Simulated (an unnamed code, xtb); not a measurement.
## Two isomers of C3H2N+

Structure a is `C=[C+]C#N`, a singlet and structure b is `C#C[N+]#C`, a singlet. Both are isolated ions in the gas phase, relaxed with B3LYP-D3(BJ)/def2-SVP.

Runs give these differences E(b) − E(a): GFN2-xTB −143.4 kJ/mol; HF/STO-3G −34.5 kJ/mol (at GFN2-xTB geometries); r2SCAN-D4/def2-SVP −86.4 kJ/mol (at GFN2-xTB geometries).

Question: Estimate E(b) − E(a) at the level CCSD(T)/def2-TZVPP.

Answer: Calculated at CCSD(T)/def2-TZVPP: E(b) − E(a) = −83.0 kJ/mol, so structure b lies lower.

How the difference moves with the method:

```csv
level,geometry,E(b) − E(a) (kJ/mol),departure from the last row (kJ/mol),"job, with rough time for the two"
GFN2-xTB,GFN2-xTB,−143.4,−60.3,optimisation
HF/STO-3G,GFN2-xTB,−34.5,+48.6,"single point, 0.28 s"
r2SCAN-D4/def2-SVP,GFN2-xTB,−86.4,−3.4,"single point, 2.3 s"
B3LYP-D3(BJ)/def2-SVP,B3LYP-D3(BJ)/def2-SVP,−83.4,−0.4,"optimisation, 18 s"
HF/def2-TZVPP,B3LYP-D3(BJ)/def2-SVP,−59.7,+23.3,part of the CCSD(T) run
MP2/def2-TZVPP,B3LYP-D3(BJ)/def2-SVP,−119.0,−36.0,part of the CCSD(T) run
CCSD(T)/def2-TZVPP,B3LYP-D3(BJ)/def2-SVP,−83.0,,"single point, 37 s"
```

As drawn, b has 1 C≡C, 1 C–N in place of 1 C=C, 1 C–C.

None of the levels shown reverses the order. The largest departure from CCSD(T)/def2-TZVPP is that of GFN2-xTB, 60.3 kJ/mol.

With harmonic frequencies from B3LYP-D3(BJ)/def2-SVP (ideal gas, rigid rotor, one conformer each, 298.15 K, 1 atm): on the last row, ΔE + ΔZPE = −75.3, ΔH = −76.4, ΔG = −71.2 kJ/mol.

The T1 diagnostic of structure a is large, so the coupled-cluster value is less sure. The correlated steps freeze 4 core orbitals. Codes used: unnamed code, xtb 6.7.1; the last row on 1 thread of Intel(R) Xeon(R) Platinum 8259CL CPU @ 2.50GHz (Skylake/Cascade Lake) on a shared host.
